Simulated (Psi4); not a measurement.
**MP2/aug-cc-pVTZ run of CN− (cyanide)**

Aim: the vertical ionisation energy of CN− (cyanide) at MP2/aug-cc-pVTZ, from 2 runs. 

The calculation is run with Psi4 1.11.

3 further runs of the same task are left out: 3 set aside as unsound or not needed.

### 1 The system as given

The species is CN− (2 atoms), meant as a singlet with charge -1. As SMILES, `[C-]#N`. Geometry: relaxed at PBE0-D4/def2-TZVPD.

Bond lengths: C1–N2 1.170 Å.

### 2 A single-point energy at MP2/aug-cc-pVTZ

File cn.json:

```json
{
  "schema_name": "qcschema_input",
  "schema_version": 1,
  "molecule": {
    "schema_name": "qcschema_molecule",
    "schema_version": 2,
    "symbols": ["C", "N"],
    "geometry": [0.94429614, -0.30556871, 0.48622653, -0.94429614, 0.30556871, -0.48622653],
    "molecular_charge": -1,
    "molecular_multiplicity": 1,
    "fix_symmetry": "c1",
    "fix_com": true,
    "fix_orientation": true
  },
  "driver": "energy",
  "model": {
    "method": "mp2",
    "basis": "aug-cc-pVTZ"
  },
  "keywords": {
    "puream": true,
    "e_convergence": 1e-09,
    "d_convergence": 1e-08,
    "scf_type": "pk",
    "num_frozen_docc": 2,
    "mp2_type": "conv"
  }
}
```

Started as:

```console
$ psi4 --qcschema cn.json -n 1 --memory 1600MB
```

stdout:

```text
Psi4 1.11 release

   => Loading Basis Set <=

    Name: AUG-CC-PVTZ
    Role: ORBITAL
    Keyword: BASIS

         ---------------------------------------------------------
                                   SCF
                              RHF Reference
                        1 Threads,   1525 MiB Core
         ---------------------------------------------------------

  ==> Geometry <==

    Molecular point group: c1
    Full point group: C_inf_v

    Geometry (in Bohr), charge = -1, multiplicity = 1:

       Center              X                  Y                   Z               Mass
    ------------   -----------------  -----------------  -----------------  -----------------
         C            0.944296140000    -0.305568710000     0.486226530000    12.000000000000
         N           -0.944296140000     0.305568710000    -0.486226530000    14.003074004430

  Running in c1 symmetry.

  Rotational constants: A = ************  B =      1.89532  C =      1.89532 [cm^-1]
  Rotational constants: A = ************  B =  56820.17602  C =  56820.17602 [MHz]
  Nuclear repulsion =   19.000956390798844

  Charge       = -1
  Multiplicity = 1
  Electrons    = 14
  Nalpha       = 7
  Nbeta        = 7

  ==> Algorithm <==

  SCF Algorithm Type is PK.
  DIIS enabled.
  MOM disabled.
  Fractional occupation disabled.
  Guess Type is SAD.
  Energy threshold   = 1.00e-09
  Density threshold  = 1.00e-08
  Integral threshold = 1.00e-12

  ==> Primary Basis <==

  Basis Set: AUG-CC-PVTZ
    Blend: AUG-CC-PVTZ
    Number of shells: 28
    Number of basis functions: 92
    Number of Cartesian functions: 110
    Spherical Harmonics?: true
    Max angular momentum: 3

  ==> Integral Setup <==

  Using in-core PK algorithm.
   Calculation information:
      Number of atoms:                   2
      Number of AO shells:              28
      Number of primitives:             60
      Number of atomic orbitals:       110
      Number of basis functions:        92

      Integral cutoff                 1.00e-12
      Number of threads:                 1

  Performing in-core PK
  Using 18305562 doubles for integral storage.
  We computed 82621 shell quartets total.
  Whereas there are 82621 unique shell quartets.

  ==> DiskJK: Disk-Based J/K Matrices <==

    J tasked:                  Yes
    K tasked:                  Yes
    wK tasked:                  No
    Memory [MiB]:             1144
    Schwarz Cutoff:          1E-12

  Minimum eigenvalue in the overlap matrix is 2.5318467155E-04.
  Reciprocal condition number of the overlap matrix is 4.9818818179E-05.
    Using symmetric orthogonalization.

  ==> Pre-Iterations <==

  SCF Guess: Superposition of Atomic Densities via on-the-fly atomic UHF (no occupation information).

   -------------------------
    Irrep   Nso     Nmo
   -------------------------
     A         92      92
   -------------------------
    Total      92      92
   -------------------------

  ==> Iterations <==

                        Total Energy        Delta E     RMS |[F,P]|

   @RHF iter SAD:   -91.21278725134894   -9.12128e+01   0.00000e+00
   @RHF iter   1:   -92.25333428841084   -1.04055e+00   4.54266e-03 ADIIS/DIIS
   @RHF iter   2:   -92.30885942503396   -5.55251e-02   3.12210e-03 ADIIS/DIIS
   @RHF iter   3:   -92.34151059494548   -3.26512e-02   4.99913e-04 ADIIS/DIIS
   @RHF iter   4:   -92.34249042043555   -9.79825e-04   1.18244e-04 ADIIS/DIIS
   @RHF iter   5:   -92.34257023853115   -7.98181e-05   1.99394e-05 DIIS
   @RHF iter   6:   -92.34257465234562   -4.41381e-06   5.26718e-06 DIIS
   @RHF iter   7:   -92.34257507573371   -4.23388e-07   1.03786e-06 DIIS
   @RHF iter   8:   -92.34257508795571   -1.22220e-08   1.84369e-07 DIIS
   @RHF iter   9:   -92.34257508827757   -3.21862e-10   2.48701e-08 DIIS
   @RHF iter  10:   -92.34257508828330   -5.72697e-12   4.31196e-09 DIIS
  Energy and wave function converged.

  ==> Post-Iterations <==

    Orbital Energies [Eh]
    ---------------------

    Doubly Occupied:

       1A    -15.285926     2A    -10.967597     3A     -0.928426
       4A     -0.340251     5A     -0.194592     6A     -0.194592
       7A     -0.192541

    Virtual:

       8A      0.209390     9A      0.233239    10A      0.233239
      11A      0.245434    12A      0.312296    13A      0.312296
      14A      0.318595    15A      0.443687    16A      0.460844
      17A      0.460844    18A      0.513479    19A      0.513479
      20A      0.578579    21A      0.623954    22A      0.623954
      23A      0.713671    24A      0.713671    25A      0.726013
      26A      0.764458    27A      0.774130    28A      0.774130
      29A      0.923663    30A      0.923663    31A      0.991212
      32A      1.252913    33A      1.276654    34A      1.276654
      35A      1.321625    36A      1.321625    37A      1.350122
      38A      1.350122    39A      1.384305    40A      1.427474
      41A      1.427474    42A      1.495304    43A      1.495304
      44A      1.526504    45A      1.653360    46A      1.723396
      47A      1.723396    48A      1.904700    49A      1.904700
      50A      1.932267    51A      1.932267    52A      2.143744
      53A      2.149205    54A      2.149205    55A      2.384031
      56A      2.384031    57A      2.410150    58A      2.410150
      59A      2.568705    60A      2.833527    61A      3.104212
      62A      3.104212    63A      3.664500    64A      3.715087
      65A      3.715087    66A      3.757810    67A      3.757810
      68A      3.831678    69A      3.831678    70A      3.922000
      71A      3.922000    72A      3.948290    73A      3.972203
      74A      3.972203    75A      4.032398    76A      4.774456
      77A      4.774456    78A      4.894523    79A      5.252705
      80A      5.252705    81A      5.467174    82A      5.467174
      83A      5.663543    84A      5.663543    85A      5.845108
      86A      5.845108    87A      6.300274    88A      6.315960
      89A      6.315960    90A      6.423873    91A     11.400786
      92A     15.925506

    Final Occupation by Irrep:
              A
    DOCC [     7 ]
    NA   [     7 ]
    NB   [     7 ]

  @RHF Final Energy:   -92.34257508828330

   => Energetics <=

    Nuclear Repulsion Energy =             19.0009563907988444
    One-Electron Energy =                -166.4792101225738179
    Two-Electron Energy =                  55.1356786434916728
    Total Energy =                        -92.3425750882832972

Computation Completed

Properties will be evaluated at   0.000000,   0.000000,   0.000000 [a0]

Properties computed using the SCF density matrix

 Multipole Moments:

 ------------------------------------------------------------------------------------
     Multipole            Electronic (a.u.)      Nuclear  (a.u.)        Total (a.u.)
 ------------------------------------------------------------------------------------

 L = 1.  Multiply by 2.5417464519 to convert [e a0] to [Debye]
 Dipole X            :          0.8800059           -0.9442961           -0.0642902
 Dipole Y            :         -0.2847648            0.3055687            0.0208039
 Dipole Z            :          0.4531229           -0.4862265           -0.0331036
 Magnitude           :                                                    0.0752455

 ------------------------------------------------------------------------------------

	total time  =          3 seconds =       0.05 minutes
 MINTS: Wrapper to libmints.

   Calculation information:
      Number of threads:                 1
      Number of atoms:                   2
      Number of AO shells:              28
      Number of SO shells:              28
      Number of primitives:             60
      Number of atomic orbitals:       110
      Number of basis functions:        92

      Number of irreps:                  1
      Integral cutoff                 1.00e-12
      Number of functions per irrep: [  92 ]

 OEINTS: Overlap, kinetic, potential, dipole, and quadrupole integrals
         stored in file 35.

      Computing two-electron integrals...done
      Computed 8105273 non-zero two-electron integrals.
        Stored in file 33.

  Module OCC Options:
  ----------------------------------------------------------------------------
  ACTIVE                        => (empty)
  BASIS_RELATIVISTIC            => (empty)
  BENCH                         => (empty)
  CACHELEVEL                    => (empty)
  CCL_ENERGY                    => (empty)
  CC_MAXITER                    => (empty)
  CC_TYPE                       => (empty)
  CEPA_OS_SCALE                 => (empty)
  CEPA_SOS_SCALE                => (empty)
  CEPA_SS_SCALE                 => (empty)
  CEPA_TYPE                     => (empty)
  CI_TYPE                       => (empty)
  CUBEPROP_BASIS_FUNCTIONS      => (empty)
  CUBEPROP_FILEPATH             => (empty)
  CUBEPROP_ISOCONTOUR_THRESHOLD => (empty)
  CUBEPROP_ORBITALS             => (empty)
  CUBEPROP_TASKS                => (empty)
  CUBIC_BASIS_TOLERANCE         => (empty)
  CUBIC_BLOCK_MAX_POINTS        => (empty)
  CUBIC_GRID_OVERAGE            => (empty)
  CUBIC_GRID_SPACING            => (empty)
  CUTOFF                        => (empty)
  DDX                           => (empty)
  DEBUG                         => (empty)
  DERTYPE                       => (empty)
  DF_BASIS_CC                   => (empty)
  DIE_IF_NOT_CONVERGED          => (empty)
  DIIS_MAX_VECS                 => (empty)
  DIIS_MIN_VECS                 => (empty)
  DKH_ORDER                     => (empty)
  DOCC                          => (empty)
  DO_DIIS                       => (empty)
  DO_LEVEL_SHIFT                => (empty)
  DO_SCS                        => (empty)
  DO_SOS                        => (empty)
  E3_SCALE                      => (empty)
  EA_POLES                      => (empty)
  EKT_EA                        => (empty)
  EKT_IP                        => (empty)
  EP_EA_POLES                   => (empty)
  EP_IP_POLES                   => (empty)
  EP_MAXITER                    => (empty)
  EXTERNAL_POTENTIAL_SYMMETRY   => (empty)
  E_CONVERGENCE                 => 1e-09           !
  FREEZE_CORE                   => (empty)
  FREEZE_CORE_POLICY            => (empty)
  FROZEN_DOCC                   => (empty)
  FROZEN_UOCC                   => (empty)
  INTEGRAL_PACKAGE              => (empty)
  IP_POLES                      => (empty)
  LEVEL_SHIFT                   => (empty)
  LITERAL_CFOUR                 => (empty)
  LS_THC_BASIS_TOLERANCE        => (empty)
  LS_THC_DF                     => (empty)
  LS_THC_PRUNING_SCHEME         => (empty)
  LS_THC_RADIAL_POINTS          => (empty)
  LS_THC_SPHERICAL_POINTS       => (empty)
  LS_THC_S_EPSILON              => (empty)
  LS_THC_WEIGHTS_TOLERANCE      => (empty)
  MAT_NUM_COLUMN_PRINT          => (empty)
  MAX_MOGRAD_CONVERGENCE        => (empty)
  MAX_RADIAL_MOMENT             => (empty)
  MBIS_D_CONVERGENCE            => (empty)
  MBIS_MAXITER                  => (empty)
  MBIS_PRUNING_SCHEME           => (empty)
  MBIS_RADIAL_POINTS            => (empty)
  MBIS_SPHERICAL_POINTS         => (empty)
  MOGRAD_DAMPING                => (empty)
  MOLDEN_WITH_VIRTUAL           => (empty)
  MO_MAXITER                    => (empty)
  MO_READ                       => (empty)
  MO_STEP_MAX                   => (empty)
  MO_WRITE                      => (empty)
  MP2_OS_SCALE                  => (empty)
  MP2_SOS_SCALE                 => (empty)
  MP2_SOS_SCALE2                => (empty)
  MP2_SS_SCALE                  => (empty)
  MP2_TYPE                      => CONV            !
  MP_TYPE                       => (empty)
  NAT_ORBS                      => (empty)
  NUM_FROZEN_DOCC               => 2               !
  NUM_FROZEN_UOCC               => (empty)
  NUM_GPUS                      => (empty)
  OCC_ORBS_PRINT                => (empty)
  OEPROP                        => (empty)
  OPT_METHOD                    => (empty)
  ORBITAL_OPTIMIZER_PACKAGE     => (empty)
  ORB_OPT                       => FALSE           !
  ORB_RESP_SOLVER               => (empty)
  ORTH_TYPE                     => (empty)
  OS_SCALE                      => (empty)
  PARENT_SYMMETRY               => (empty)
  PCG_BETA_TYPE                 => (empty)
  PCG_CONVERGENCE               => (empty)
  PCG_MAXITER                   => (empty)
  PCM                           => (empty)
  PE                            => (empty)
  PRINT                         => (empty)
  PRINT_NOONS                   => (empty)
  PROPERTIES                    => (empty)
  PROPERTIES_ORIGIN             => (empty)
  PUREAM                        => TRUE            !
  QC_MODULE                     => (empty)
  RAS1                          => (empty)
  RAS2                          => (empty)
  RAS3                          => (empty)
  RAS4                          => (empty)
  RELATIVISTIC                  => (empty)
  RELAXED                       => (empty)
  REMP_A                        => (empty)
  RESTRICTED_DOCC               => (empty)
  RESTRICTED_UOCC               => (empty)
  RMS_MOGRAD_CONVERGENCE        => (empty)
  R_CONVERGENCE                 => (empty)
  SCF_TYPE                      => PK              !
  SCREENING                     => (empty)
  SCS_TYPE                      => (empty)
  SOCC                          => (empty)
  SOS_TYPE                      => (empty)
  SPIN_SCALE_TYPE               => NONE            !
  SS_SCALE                      => (empty)
  SYMMETRIZE                    => (empty)
  TPDM_ABCD_TYPE                => (empty)
  WFN                           => (empty)
  WFN_TYPE                      => OMP2            !
  WRITER_FILE_LABEL             => (empty)
  ZORA_BASIS_TOLERANCE          => (empty)
  ZORA_NR_DEBUG                 => (empty)
  ZORA_PRUNING_SCHEME           => (empty)
  ZORA_RADIAL_POINTS            => (empty)
  ZORA_SPHERICAL_POINTS         => (empty)

 ==============================================================================
 ==============================================================================
 ==============================================================================

                             MP2

 ==============================================================================
 ==============================================================================
 ==============================================================================

	MO spaces per irreps...

	IRREP   FC    OCC   VIR  FV
	==============================
	   A     2     5    85    0
	==============================

	Memory is   1600 MB
	Cost of iabc is     32 MB
	Cost of abcd is    392 MB
	Switching to the incore algorithm for iabc..
	Switching to the incore algorithm for abcd..

	Computing MP2 energy using SCF MOs (Canonical MP2)...
	==============================================================================
	Nuclear Repulsion Energy (a.u.)    :    19.00095639079884
	SCF Energy (a.u.)                  :   -92.34257508828330
	REF Energy (a.u.)                  :   -92.34257508828330
	Alpha-Alpha Contribution (a.u.)    :    -0.04447847297560
	Alpha-Beta Contribution (a.u.)     :    -0.26074708305135
	Beta-Beta Contribution (a.u.)      :    -0.04447847297560
	Scaled_SS Correlation Energy (a.u.):    -0.02965231531707
	Scaled_OS Correlation Energy (a.u.):    -0.31289649966162
	SCS-MP2 Total Energy (a.u.)        :   -92.68512390326198
	SOS-MP2 Total Energy (a.u.)        :   -92.65547158794492
	SCSN-MP2 Total Energy (a.u.)       :   -92.49913931315743
	SCS-MP2-VDW Total Energy (a.u.)    :   -92.72080982756464
	SOS-PI-MP2 Total Energy (a.u.)     :   -92.70762100455518
	MP2 Correlation Energy (a.u.)      :    -0.34970402900255
	MP2 Total Energy (a.u.)            :   -92.69227911728585
	==============================================================================

	total time  =          3 seconds =       0.05 minutes

    Psi4 run time: 0:00:06.95
```

The result, in JSON:

```text
{
 "driver": "energy",
 "model": {
  "method": "mp2",
  "basis": "aug-cc-pVTZ"
 },
 "success": true,
 "return_result": -92.69227911728585,
 "properties": {
  "calcinfo_nbasis": 92,
  "calcinfo_nmo": 92,
  "calcinfo_nalpha": 7,
  "calcinfo_nbeta": 7,
  "calcinfo_natom": 2,
  "nuclear_repulsion_energy": 19.000956390798844,
  "return_energy": -92.69227911728585,
  "scf_one_electron_energy": -166.47921012257382,
  "scf_two_electron_energy": 55.13567864349167,
  "scf_dipole_moment": [-0.06429023381908039, 0.020803943785934642, -0.033103616522973334],
  "scf_total_energy": -92.3425750882833,
  "scf_iterations": 10,
  "mp2_same_spin_correlation_energy": -0.08895694595120436,
  "mp2_opposite_spin_correlation_energy": -0.26074708305134625,
  "mp2_singles_energy": 0.0,
  "mp2_doubles_energy": -0.34970402900255065,
  "mp2_correlation_energy": -0.3497040290025524,
  "mp2_total_energy": -92.69227911728585
 }
}
```

It took 9 s on 1 thread of AMD EPYC 7R43 (Zen 3), shared host; peak memory 0.47 GiB.

[end of part 1 of 2]
